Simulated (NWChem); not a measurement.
System: trifluoromethane (CHF$_{3}$); SMILES FC(F)F

All runs: NWChem. Pople sets run with spherical d functions. Each level has its own optimisation. Computed dipoles belong to the equilibrium geometry; the measured one is vibrationally averaged.

Measured dipole moment: 1.65 D (NIST CCCBDB, as tabulated in the package chemicals).

### Question
Which of these levels lies farthest from the measured value, and how do the others fare: Hartree-Fock/3-21G; PBE/def2-SVP; Hartree-Fock/STO-3G; LDA (Slater exchange, VWN5)/def2-SVP; B3LYP/6-31G*; BLYP/def2-SVP; Hartree-Fock/6-31G*; PBE0/def2-SVP?

### Answer
Hartree-Fock/STO-3G.
```json
[
 {"level": "Hartree-Fock/STO-3G", "dipole moment (D)": "1.13", "computed − measured": "-0.52"},
 {"level": "Hartree-Fock/3-21G", "dipole moment (D)": "2.12", "computed − measured": "+0.47"},
 {"level": "Hartree-Fock/6-31G*", "dipole moment (D)": "1.70", "computed − measured": "+0.05"},
 {"level": "B3LYP/6-31G*", "dipole moment (D)": "1.42", "computed − measured": "-0.23"},
 {"level": "LDA (Slater exchange, VWN5)/def2-SVP", "dipole moment (D)": "1.35", "computed − measured": "-0.30"},
 {"level": "PBE/def2-SVP", "dipole moment (D)": "1.37", "computed − measured": "-0.28"},
 {"level": "BLYP/def2-SVP", "dipole moment (D)": "1.39", "computed − measured": "-0.26"},
 {"level": "PBE0/def2-SVP", "dipole moment (D)": "1.50", "computed − measured": "-0.15"}
]
```
